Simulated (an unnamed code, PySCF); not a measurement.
System: fluoro(dimethyl)borane, C$_{2}$H$_{6}$BF, net charge 0, singlet state. SMILES: CB(F)C
Coordinates optimised at B3LYP-D3(BJ)/def2-TZVP (unnamed code):
```xyz
10

B      0.0036    -0.0313     0.0561
F      0.0900    -0.6867     1.2245
C      1.3332     0.5048    -0.5708
C     -1.4178     0.1381    -0.5755
H      1.1845     1.3985    -1.1798
H      1.7247    -0.2658    -1.2476
H      2.1079     0.6957     0.1737
H     -1.8163     1.1115    -0.2611
H     -2.1274    -0.6204    -0.2413
H     -1.3937     0.1593    -1.6669
```


Wanted: enthalpy of formation at 298 K (from the atomisation energy, B3LYP-D3(BJ)/def2-TZVP harmonic zero-point and thermal terms from the unnamed code, and the atoms' enthalpies of formation in the G2/97 table, which holds older values for B and Si; no spin-orbit terms, and no core term in the frozen-core levels), in kJ/mol. Correlated levels leave the core frozen unless marked. Open shells are spin-unrestricted. Spin-orbit coupling is left out. Non-relativistic. The coupled-cluster limit lacks core correlation, which all-electron functionals hold. CBS(X,Y): correlation extrapolated as X^-3; Hartree-Fock from the larger set. The bracket is a focal-point correction in the basis named.

```csv
level,program,enthalpy of formation at 298 K (kJ/mol)
HF-D4/def2-TZVPD,PySCF + dftd4,390.0
SVWN5/def2-TZVPD,unnamed code,-971.6
r2SCAN-D3(BJ)/def2-TZVPD,unnamed code + dftd3,-475.2
PBE0/6-31G*,unnamed code,-482.2
TPSSh-D3(BJ)/def2-TZVPD,PySCF + dftd3,-473.1
B2GP-PLYP-D3(BJ)/def2-TZVPD,unnamed code + dftd3,-420.2
MP2/STO-3G,unnamed code,-600.7
MP2/cc-pVDZ,unnamed code,-238.6
SCS-MP2/cc-pVTZ,unnamed code,-405.5
"RI-MP2/CBS(aug-cc-pVTZ,aug-cc-pVQZ)+[CCSD(T)-MP2]/aug-cc-pVTZ",unnamed code,-452.0
```
